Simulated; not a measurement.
Program: an electronic-structure code.

Input file:

```yaml
crystal:
  periodic: [false, false, false]
  atoms:
    - { symbol: C, position_ang: [-0.91597, 1.36693, -1.05033] }
    - { symbol: C, position_ang: [-0.24944, 0.73257, -0.03233] }
    - { symbol: "N", position_ang: [0.08264, -0.52788, -0.2293] }
    - { symbol: C, position_ang: [0.72562, -1.27921, 0.69326] }
    - { symbol: H, position_ang: [-1.1484, 0.82356, -1.95821] }
    - { symbol: H, position_ang: [-1.22734, 2.39999, -0.97438] }
    - { symbol: H, position_ang: [-0.00798, 1.25049, 0.89909] }
    - { symbol: H, position_ang: [0.15818, -2.22556, 0.80154] }
    - { symbol: H, position_ang: [0.97203, -0.81726, 1.65774] }
    - { symbol: H, position_ang: [1.61066, -1.72363, 0.19292] }
total_charge: 1
basis:
  gaussian: { orbitals: def2-SVP }
hamiltonian:
  xc: pbe
neb:
  order_check: false
  images: 9
  f_tol: 0.03
  max_iterations: 8
  final_atoms:
    - { symbol: C, position_ang: [-0.91597, 1.36693, -1.05033] }
    - { symbol: C, position_ang: [-0.24944, 0.73257, -0.03233] }
    - { symbol: "N", position_ang: [0.08264, -0.52788, -0.2293] }
    - { symbol: C, position_ang: [-0.18625, -1.19644, -1.37375] }
    - { symbol: H, position_ang: [-1.1484, 0.82356, -1.95821] }
    - { symbol: H, position_ang: [-1.22734, 2.39999, -0.97438] }
    - { symbol: H, position_ang: [-0.00798, 1.25049, 0.89909] }
    - { symbol: H, position_ang: [0.7569, -1.67614, -1.70487] }
    - { symbol: H, position_ang: [-0.69653, -0.65687, -2.18172] }
    - { symbol: H, position_ang: [-0.70722, -2.13392, -1.08935] }
  initial_path:
    images:
      - { positions_ang: [[-0.91597, 1.36693, -1.05033], [-0.24944, 0.73257, -0.03233], [0.08264, -0.52788, -0.2293], [0.72562, -1.27921, 0.69326], [-1.1484, 0.82356, -1.95821], [-1.22734, 2.39999, -0.97438], [-0.00798, 1.25049, 0.89909], [0.15818, -2.22556, 0.80154], [0.97203, -0.81726, 1.65774], [1.61066, -1.72363, 0.19292]] }
      - { positions_ang: [[-0.92856938, 1.32410849, -0.99660561], [-0.15192569, 0.77725495, -0.06171842], [0.22069728, -0.47106862, -0.24142142], [0.6881897, -1.27239324, 0.6722919], [-1.20935381, 0.72577612, -1.82859434], [-1.28000046, 2.34097216, -0.92767796], [0.14124761, 1.35209963, 0.79295932], [0.17638567, -2.20827509, 0.64121036], [0.74954021, -0.86375383, 1.61183643], [1.59378887, -1.70472055, 0.33771973]] }
      - { positions_ang: [[-0.94116877, 1.28128698, -0.94288122], [-0.05441139, 0.8219399, -0.09110684], [0.35875455, -0.41425725, -0.25354284], [0.65075941, -1.26557648, 0.65132379], [-1.27030761, 0.62799224, -1.69897869], [-1.33266093, 2.28195431, -0.88097591], [0.29047522, 1.45370925, 0.68682865], [0.19459134, -2.19099019, 0.48088073], [0.52705043, -0.91024767, 1.56593287], [1.57691774, -1.68581109, 0.48251946]] }
      - { positions_ang: [[-0.95376815, 1.23846546, -0.88915682], [0.04310292, 0.86662484, -0.12049527], [0.49681183, -0.35744587, -0.26566426], [0.61332911, -1.25875972, 0.63035569], [-1.33126142, 0.53020836, -1.56936303], [-1.38532139, 2.22293647, -0.83427387], [0.43970284, 1.55531888, 0.58069797], [0.21279701, -2.17370528, 0.32055109], [0.30456064, -0.9567415, 1.5200293], [1.56004662, -1.66690164, 0.6273192]] }
      - { positions_ang: [[-0.96636754, 1.19564395, -0.83543243], [0.14061723, 0.91130979, -0.14988369], [0.63486911, -0.30063449, -0.27778568], [0.57589882, -1.25194296, 0.60938759], [-1.39221523, 0.43242448, -1.43974738], [-1.43798185, 2.16391863, -0.78757183], [0.58893045, 1.6569285, 0.4745673], [0.23100268, -2.15642037, 0.16022146], [0.08207085, -1.00323533, 1.47412574], [1.54317549, -1.64799219, 0.77211893]] }
      - { positions_ang: [[-0.97896692, 1.15282244, -0.78170804], [0.23813153, 0.95599474, -0.17927211], [0.77292638, -0.24382311, -0.2899071], [0.53846852, -1.2451262, 0.58841948], [-1.45316903, 0.3346406, -1.31013172], [-1.49064231, 2.10490079, -0.74086978], [0.73815806, 1.75853813, 0.36843662], [0.24920835, -2.13913547, -0.00010818], [-0.14041894, -1.04972916, 1.42822217], [1.52630436, -1.62908274, 0.91691866]] }
      - { positions_ang: [[-0.96636754, 1.19564395, -0.83543243], [0.14061723, 0.91130979, -0.14988369], [0.63486911, -0.30063449, -0.27778568], [0.39352482, -1.23538896, 0.19598559], [-1.39221523, 0.43242448, -1.43974738], [-1.43798185, 2.16391863, -0.78757183], [0.58893045, 1.6569285, 0.4745673], [0.35074668, -2.04653637, -0.34106054], [-0.25164115, -0.97115733, 0.70623374], [1.07959949, -1.73005019, 0.51566493]] }
      - { positions_ang: [[-0.95376815, 1.23846546, -0.88915682], [0.04310292, 0.86662484, -0.12049527], [0.49681183, -0.35744587, -0.26566426], [0.24858111, -1.22565172, -0.19644831], [-1.33126142, 0.53020836, -1.56936303], [-1.38532139, 2.22293647, -0.83427387], [0.43970284, 1.55531888, 0.58069797], [0.45228501, -1.95393728, -0.68201291], [-0.36286336, -0.8925855, -0.0157547], [0.63289462, -1.83101764, 0.1144112]] }
      - { positions_ang: [[-0.94116877, 1.28128698, -0.94288122], [-0.05441139, 0.8219399, -0.09110684], [0.35875455, -0.41425725, -0.25354284], [0.10363741, -1.21591448, -0.58888221], [-1.27030761, 0.62799224, -1.69897869], [-1.33266093, 2.28195431, -0.88097591], [0.29047522, 1.45370925, 0.68682865], [0.55382334, -1.86133819, -1.02296527], [-0.47408557, -0.81401367, -0.73774313], [0.18618974, -1.93198509, -0.28684254]] }
      - { positions_ang: [[-0.92856938, 1.32410849, -0.99660561], [-0.15192569, 0.77725495, -0.06171842], [0.22069728, -0.47106862, -0.24142142], [-0.0413063, -1.20617724, -0.9813161], [-1.20935381, 0.72577612, -1.82859434], [-1.28000046, 2.34097216, -0.92767796], [0.14124761, 1.35209963, 0.79295932], [0.65536167, -1.76873909, -1.36391764], [-0.58530779, -0.73544183, -1.45973157], [-0.26051513, -2.03295255, -0.68809627]] }
      - { positions_ang: [[-0.91597, 1.36693, -1.05033], [-0.24944, 0.73257, -0.03233], [0.08264, -0.52788, -0.2293], [-0.18625, -1.19644, -1.37375], [-1.1484, 0.82356, -1.95821], [-1.22734, 2.39999, -0.97438], [-0.00798, 1.25049, 0.89909], [0.7569, -1.67614, -1.70487], [-0.69653, -0.65687, -2.18172], [-0.70722, -2.13392, -1.08935]] }
  spring: -5.0
```

Launched with:

```bash
$ dft run input.yaml --threads 1 --pin off --max-ram 2048MiB --backend cpu --events-out ev --progress --plain --runs-dir out
```

What happens when this is run?

The input was rejected before any iteration.

```
Error: invalid value for `neb.spring`: must be finite and > 0; got -5 eV/Å²
```

The PBE/def2-SVP path search behind this (10 atoms in its input) lasted 0.03 s of wall time on one thread of Intel Xeon Platinum 8488C (Sapphire Rapids). The host was shared, so the time is rough. The program was a development build.
